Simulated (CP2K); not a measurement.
# Two attempts at BSiNH6 (SMILES NB[SiH3])

Wanted: the energy of BSiNH6, PM3.

The results are computed with CP2K 2026.2.

3 further runs of the same task are left out: 1 that didn't finish, 2 set aside as unsound or not needed.

**1. The molecule**

The species is BSiNH6 (9 atoms), meant as a singlet with charge 0. SMILES: `NB[SiH3]`. The shape is that of a GFN2-xTB optimisation.

Bond lengths: N1–B2 1.381 Å, B2–Si3 1.961 Å, N1–H4 1.008 Å, N1–H5 1.009 Å, B2–H6 1.179 Å, Si3–H7 1.477 Å, Si3–H8 1.473 Å, Si3–H9 1.474 Å. Some angles: N1–B2–Si3 120.6°, N1–B2–H6 116.0°, Si3–B2–H6 123.5°, B2–N1–H4 123.9°, B2–N1–H5 124.2°, B2–Si3–H7 113.9°, B2–Si3–H8 114.9°, B2–Si3–H9 114.2°, H4–N1–H5 111.9°, H7–Si3–H8 104.2°.

**2. Try one**

molecule.xyz reads:

```xyz
9

N     -0.866290     0.746240    -1.137990
B      0.008080     0.805730    -0.070990
Si     0.607470    -0.835160     0.819740
H     -1.231500    -0.112920    -1.518050
H     -1.217540     1.554270    -1.628930
H      0.346710     1.885890     0.259070
H      0.249260    -2.073040     0.097340
H      2.063560    -0.938130     1.014300
H      0.040260    -1.032880     2.165490
```

mol.inp reads:

```
&GLOBAL
 PROJECT mol
 RUN_TYPE ENERGY
 PRINT_LEVEL MEDIUM
&END GLOBAL

&FORCE_EVAL
 METHOD QUICKSTEP
 &DFT
  CHARGE -2
  ! Quickstep
  &QS
   METHOD PM3
   EPS_DEFAULT 1.0E-10
   &SE
    &COULOMB
     CUTOFF [angstrom] 50
     RC_RANGE [angstrom] 0
    &END COULOMB
    &EXCHANGE
     CUTOFF [angstrom] 50
     RC_RANGE [angstrom] 0
    &END EXCHANGE
   &END SE
  &END QS
  ! isolated system
  &POISSON
   PERIODIC NONE
   POISSON_SOLVER ANALYTIC
  &END POISSON
  ! SCF settings
  &SCF
   SCF_GUESS ATOMIC
   EPS_SCF 1.0E-07
   MAX_SCF 67
   ADDED_MOS 2
   &DIAGONALIZATION
    ALGORITHM STANDARD
   &END DIAGONALIZATION
   &MIXING
    METHOD DIRECT_P_MIXING
    ALPHA 0.4
   &END MIXING
  &END SCF
  ! extra output
  &PRINT
   &MOMENTS
    PERIODIC F
    REFERENCE COM
    MAX_MOMENT 1
   &END MOMENTS
   &MO ON
    ENERGIES T
    OCCUPATION_NUMBERS T
    NDIGITS 6
    &EACH
     QS_SCF 0
    &END EACH
    ADD_LAST NUMERIC
   &END MO
   &HIRSHFELD OFF
   &END HIRSHFELD
  &END PRINT
 &END DFT
 &SUBSYS
  &CELL
   ABC 15.3 16 15.8
   PERIODIC NONE
  &END CELL
  &TOPOLOGY
   COORD_FILE_NAME molecule.xyz
   COORD_FILE_FORMAT XYZ
   &CENTER_COORDINATES
   &END CENTER_COORDINATES
  &END TOPOLOGY
 &END SUBSYS
&END FORCE_EVAL
```

Run with:

```
$ OMP_NUM_THREADS=1 cp2k.psmp mol.inp > mol.out
```

What it wrote:

```text
CP2K| version string:                                       CP2K version 2026.2
[...]
 GLOBAL| Method name                                                        CP2K
[...]
 GLOBAL| Run type                                                         ENERGY
[...]
                             - Atoms:                                          9
[...]
                             - Spherical basis functions:                     18
[...]
 Number of electrons:                                                         20
[...]
     1 P_Mix/Diag. 0.40E+00    0.0     0.83357963       -10.0010893417 -1.00E+01
[...]
    48 DIIS/Diag.  0.71E-07    0.0     0.00000009       -13.9378889111 -7.46E-14
  *** SCF run converged in    48 steps ***
  Core-core repulsion energy [eV]:                            740.79197540808752
  Core Hamiltonian energy [eV]:                              -595.38372842421677
  Two-electron integral energy [eV]:                        -1049.35498458804409
  Electronic energy [eV]:                                   -1120.06122071823870
  Total energy [eV]:                                         -379.26924531015123
  Atomic reference energy [eV]:                               384.99277353641548
  Heat of formation [kcal/mol]:                               131.98770688635332
[...]
 SE_DIPOLE| Moment [Debye]          3.27843684      -1.26585100       4.10456405
 SE_DIPOLE| Derivative [a.u.]       0.00000000       0.00000000       0.00000000
 ENERGY| Total FORCE_EVAL ( QS ) energy [hartree]            -13.937888911106235
[...]
```

Wall time 0.46 s (1 thread of Arm Neoverse N1, shared host); peak memory 0.14 GiB.

**3. What went wrong**

It ran to the end. The result can't be trusted all the same.

Cause: the charge typed isn't that of the species meant. To mend it: charge 0 in place of -2.

**4. Second attempt**

molecule.xyz is that of step 2.

job.inp reads:

```
&GLOBAL
 PROJECT job
 RUN_TYPE ENERGY
 PRINT_LEVEL MEDIUM
&END

&FORCE_EVAL
 METHOD Quickstep
 &DFT
  &QS
   METHOD PM3
   EPS_DEFAULT 1.0E-10
   &SE
    &COULOMB
     CUTOFF [angstrom] 50
     RC_RANGE [angstrom] 0
    &END
    &EXCHANGE
     CUTOFF [angstrom] 50
     RC_RANGE [angstrom] 0
    &END
   &END
  &END
  # no periodic images
  &POISSON
   PERIODIC NONE
   POISSON_SOLVER ANALYTIC
  &END
  &SCF
   SCF_GUESS ATOMIC
   EPS_SCF 1.0E-07
   MAX_SCF 100
   ADDED_MOS 2
   &DIAGONALIZATION
    ALGORITHM STANDARD
   &END
   &MIXING
    METHOD DIRECT_P_MIXING
    ALPHA 0.4
   &END
  &END
  &PRINT
   &MOMENTS
    PERIODIC F
    REFERENCE COM
    MAX_MOMENT 1
   &END
   &MO ON
    ENERGIES T
    OCCUPATION_NUMBERS T
    NDIGITS 6
    &EACH
     QS_SCF 0
    &END
    ADD_LAST NUMERIC
   &END
   &HIRSHFELD OFF
   &END
  &END
 &END
 # atoms, cell and kinds
 &SUBSYS
  # box in angstrom
  &CELL
   ABC 15.3 16 15.8
   PERIODIC NONE
  &END
  &TOPOLOGY
   COORD_FILE_NAME molecule.xyz
   COORD_FILE_FORMAT XYZ
   &CENTER_COORDINATES
   &END
  &END
 &END
&END
```

Run with:

```
$ OMP_NUM_THREADS=1 cp2k.psmp -i job.inp > job.out 2>&1
```

What it wrote:

```text
CP2K| version string:                                       CP2K version 2026.2
[...]
 GLOBAL| Method name                                                        CP2K
[...]
 GLOBAL| Run type                                                         ENERGY
[...]
                             - Atoms:                                          9
[...]
                             - Spherical basis functions:                     18
[...]
 Number of electrons:                                                         18
[...]
     1 P_Mix/Diag. 0.40E+00    0.0     0.86538906        -9.9641454898 -9.96E+00
[...]
    26 DIIS/Diag.  0.41E-07    0.0     0.00000002       -14.1523584822 -4.26E-14
  *** SCF run converged in    26 steps ***
  Core-core repulsion energy [eV]:                            740.79197540808752
  Core Hamiltonian energy [eV]:                              -556.15794148643192
  Two-electron integral energy [eV]:                        -1139.47858611027436
  Electronic energy [eV]:                                   -1125.89723454156911
  Total energy [eV]:                                         -385.10525913348158
  Atomic reference energy [eV]:                               384.99277353641548
  Heat of formation [kcal/mol]:                                -2.59397969706189
[...]
 SE_DIPOLE| Moment [Debye]          1.47523537      -0.40519176       1.82192422
 SE_DIPOLE| Derivative [a.u.]       0.00000000       0.00000000       0.00000000
 ENERGY| Total FORCE_EVAL ( QS ) energy [hartree]            -14.152358482153950
[...]
```

It took 0.42 s on 1 thread of Arm Neoverse N1, shared host; peak memory 0.14 GiB.

**5. Outcome**

Level: PM3.

```
         quantity          value
     total energy   -14.15236 Eh
    dipole moment         2.38 D
      HOMO energy      -10.04 eV
      LUMO energy        0.34 eV
    HOMO–LUMO gap       10.37 eV
heat of formation  -2.6 kcal/mol
```
